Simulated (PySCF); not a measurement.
**Basis-set dependence of population analyses: `CN(C)C#N`**

Species: C3H6N2.
Numbering: `[CH3:1][N:2]([CH3:3])[C:4]#[N:5]` (hydrogens: H6, H7, H8 on C1; H9, H10, H11 on C3)

PBE0 throughout (PySCF), one geometry, spherical d and f functions. Geometry: PBE0-D3(BJ)/def2-SVP; no solvent, vibrations or thermal averaging. Atoms taken as equivalent share a column and are averaged.

Mulliken charges (e):

| basis | functions | C1/C3 | N2 | C4 | N5 | H6 (×6) |
| --- | --- | --- | --- | --- | --- | --- |
| STO-3G | 31 | -0.140 | -0.232 | +0.138 | -0.225 | +0.100 |
| 6-31G | 57 | -0.313 | -0.591 | +0.305 | -0.246 | +0.193 |
| pcSseg-0 | 57 | -0.380 | -0.867 | +0.492 | -0.350 | +0.248 |
| 6-31G* | 82 | -0.382 | -0.453 | +0.388 | -0.364 | +0.199 |
| def2-SVP | 100 | +0.064 | -0.420 | -0.093 | +0.010 | +0.062 |
| cc-pVDZ | 100 | +0.022 | -0.316 | +0.076 | -0.184 | +0.063 |
| pcSseg-1 | 115 | -0.074 | -0.665 | +0.344 | -0.310 | +0.130 |
| aug-cc-pVDZ | 169 | +0.735 | -0.105 | -0.068 | -0.390 | -0.151 |
| 6-311+G(2d,p) | 171 | -0.402 | +0.056 | +0.114 | -0.300 | +0.156 |
| def2-TZVP | 191 | -0.295 | -0.102 | -0.083 | -0.083 | +0.143 |
| cc-pVTZ | 234 | -0.190 | -0.040 | -0.051 | -0.161 | +0.105 |
| IGLO-III | 235 | -0.303 | -0.007 | +0.154 | -0.343 | +0.134 |

IAO charges (e):

```csv
basis,functions,C1/C3,N2,C4,N5,H6 (×6)
STO-3G,31,-0.307,-0.142,+0.099,-0.213,+0.145
6-31G,57,-0.325,-0.170,+0.173,-0.305,+0.159
pcSseg-0,57,-0.305,-0.184,+0.177,-0.306,+0.154
6-31G*,82,-0.299,-0.188,+0.196,-0.318,+0.151
def2-SVP,100,-0.288,-0.181,+0.187,-0.310,+0.147
cc-pVDZ,100,-0.297,-0.184,+0.189,-0.310,+0.150
pcSseg-1,115,-0.295,-0.190,+0.198,-0.323,+0.151
aug-cc-pVDZ,169,-0.306,-0.188,+0.202,-0.329,+0.155
"6-311+G(2d,p)",171,-0.308,-0.191,+0.206,-0.332,+0.156
def2-TZVP,191,-0.307,-0.191,+0.205,-0.330,+0.155
cc-pVTZ,234,-0.308,-0.190,+0.203,-0.327,+0.155
IGLO-III,235,-0.309,-0.192,+0.206,-0.332,+0.156
```

Hirshfeld charges (e):

```tsv
basis	functions	C1/C3	N2	C4	N5	H6 (×6)
STO-3G	31	+0.036	-0.083	+0.063	-0.218	+0.028
6-31G	57	-0.036	-0.044	+0.086	-0.267	+0.050
pcSseg-0	57	-0.043	-0.019	+0.085	-0.266	+0.048
6-31G*	82	-0.036	-0.041	+0.091	-0.278	+0.050
def2-SVP	100	-0.050	-0.027	+0.097	-0.274	+0.051
cc-pVDZ	100	-0.047	-0.027	+0.089	-0.267	+0.050
pcSseg-1	115	-0.050	-0.043	+0.102	-0.278	+0.053
aug-cc-pVDZ	169	-0.055	-0.053	+0.100	-0.277	+0.057
6-311+G(2d,p)	171	-0.047	-0.057	+0.097	-0.280	+0.056
def2-TZVP	191	-0.052	-0.049	+0.100	-0.281	+0.055
cc-pVTZ	234	-0.053	-0.043	+0.101	-0.279	+0.055
IGLO-III	235	-0.055	-0.052	+0.100	-0.280	+0.057
```

ESP-fitted charges (e):

| basis | functions | C1/C3 | N2 | C4 | N5 | H6 (×6) |
| --- | --- | --- | --- | --- | --- | --- |
| STO-3G | 31 | -0.439 | -0.136 | +0.501 | -0.477 | +0.165 |
| 6-31G | 57 | -0.372 | -0.295 | +0.635 | -0.593 | +0.166 |
| pcSseg-0 | 57 | -0.465 | -0.254 | +0.648 | -0.611 | +0.191 |
| 6-31G* | 82 | -0.415 | -0.132 | +0.482 | -0.532 | +0.169 |
| def2-SVP | 100 | -0.360 | -0.129 | +0.469 | -0.530 | +0.152 |
| cc-pVDZ | 100 | -0.368 | -0.095 | +0.421 | -0.503 | +0.152 |
| pcSseg-1 | 115 | -0.375 | -0.166 | +0.506 | -0.555 | +0.161 |
| aug-cc-pVDZ | 169 | -0.458 | -0.045 | +0.460 | -0.549 | +0.175 |
| 6-311+G(2d,p) | 171 | -0.480 | -0.025 | +0.440 | -0.541 | +0.181 |
| def2-TZVP | 191 | -0.463 | -0.029 | +0.440 | -0.539 | +0.176 |
| cc-pVTZ | 234 | -0.444 | -0.041 | +0.434 | -0.531 | +0.171 |
| IGLO-III | 235 | -0.450 | -0.043 | +0.450 | -0.545 | +0.173 |

Some averages cover members that differ in this geometry, most widely: H6 (×6), Mulliken in aug-cc-pVDZ -0.238 to -0.049; C1/C3, ESP-fitted in IGLO-III -0.482 to -0.418; C1/C3, ESP-fitted in aug-cc-pVDZ -0.490 to -0.426; C1/C3, ESP-fitted in 6-311+G(2d,p) -0.512 to -0.448 e.

**Question.** Which scheme is steadiest as the basis changes?

**Answer.** Largest range over the bases for any column: Hirshfeld 0.09 e, IAO 0.12 e, ESP-fitted 0.27 e, Mulliken 1.14 e. Hirshfeld charges move least and Mulliken charges most, counted in e. Without the minimal STO-3G basis the ranges are Hirshfeld 0.04, IAO 0.04, ESP-fitted 0.27, Mulliken 1.14 e.

**Question.** How much do the charges still move between the two largest bases, cc-pVTZ and IGLO-III?

**Answer.** At most, over all atoms: Mulliken 0.206 e, IAO 0.005 e, Hirshfeld 0.009 e, ESP-fitted 0.016 e.

**Question.** What do the same runs give for the total energy, the frontier levels and the dipole moment?

**Answer.** 
| basis | energy (Eh) | HOMO (eV) | LUMO (eV) | μ (D) |
| --- | --- | --- | --- | --- |
| STO-3G | -224.2853 | -4.62 | 4.39 | 3.94 |
| 6-31G | -227.0513 | -6.72 | 1.33 | 4.84 |
| pcSseg-0 | -226.6055 | -6.96 | 1.24 | 5.00 |
| 6-31G* | -227.1223 | -6.76 | 1.41 | 4.79 |
| def2-SVP | -226.9609 | -6.89 | 1.26 | 4.77 |
| cc-pVDZ | -227.1399 | -6.79 | 1.31 | 4.70 |
| pcSseg-1 | -227.1020 | -7.00 | 0.94 | 4.98 |
| aug-cc-pVDZ | -227.1541 | -7.02 | -0.36 | 5.00 |
| 6-311+G(2d,p) | -227.1917 | -7.05 | -0.04 | 5.03 |
| def2-TZVP | -227.2108 | -7.03 | 0.69 | 4.97 |
| cc-pVTZ | -227.2048 | -6.98 | 0.74 | 4.91 |
| IGLO-III | -227.2150 | -7.05 | 0.30 | 5.01 |

The dipole is fixed by the density alone, so its range of 1.09 D shows that the density itself changes with the basis, not only its division among atoms.

Timing: 12 timed runs behind this (inputs of 11 atoms) needed 2.1 to 18 s of wall time each (median 7.7 s), on one thread of Arm Neoverse V2 (where recorded). For example: PBE0/STO-3G NMR shielding, 2.1 s; PBE0/6-31G NMR shielding, 3.8 s; PBE0/cc-pVDZ NMR shielding, 5.7 s; PBE0/aug-cc-pVDZ NMR shielding, 11 s; PBE0/def2-TZVP NMR shielding, 15 s; PBE0/cc-pVTZ NMR shielding, 18 s. This isn't a like-for-like benchmark. Some hosts were shared, so the times are rough.
